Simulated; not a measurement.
C4H6F2 (`C/C=C(/F)CF`), relaxed with RKS PBE-D4/def2-SVP in the Gaussian-basis code of the program from a rough embedded geometry. The force threshold is 0.03 eV/Å; the program also tests the step.

The species carries charge 0 and has multiplicity 1.

Start:

```xyz
12

C    -1.183    0.184   -1.134
C    -0.984   -0.058    0.354
C     0.188   -0.195    0.983
F     0.139   -0.397    2.356
C     1.606   -0.044    0.432
F     1.614    0.723   -0.693
H    -1.551    1.133   -1.308
H    -0.298    0.001   -1.706
H    -1.942   -0.548   -1.501
H    -1.880   -0.213    0.904
H     2.045   -1.030    0.166
H     2.244    0.445    1.146
```

(1) By how much does the energy fall, and how many steps does the optimiser take? (An estimate is asked.)

(2) Which bonds change most? (An estimate is asked.)

(3) Give the relaxed structure. (Best estimate.)

Results:

(1) Computed: 30.68 kJ/mol, in 14 steps, 1 of them rejected.

(2) The calculation gave: C1–H7 from 1.033 to 1.111 Å; C2–H10 from 1.063 to 1.104 Å; C5–H12 from 1.076 to 1.116 Å; C1–H8 from 1.070 to 1.103 Å.

(3) The program gave:
```xyz
12

C    -1.245    0.228   -1.139
C    -0.981   -0.081    0.304
C     0.203   -0.200    0.927
F     0.237   -0.500    2.254
C     1.624   -0.075    0.447
F     1.736    0.339   -0.865
H    -1.813    1.177   -1.241
H    -0.317    0.317   -1.728
H    -1.878   -0.562   -1.596
H    -1.855   -0.233    0.962
H     2.136   -1.059    0.566
H     2.153    0.650    1.109
```
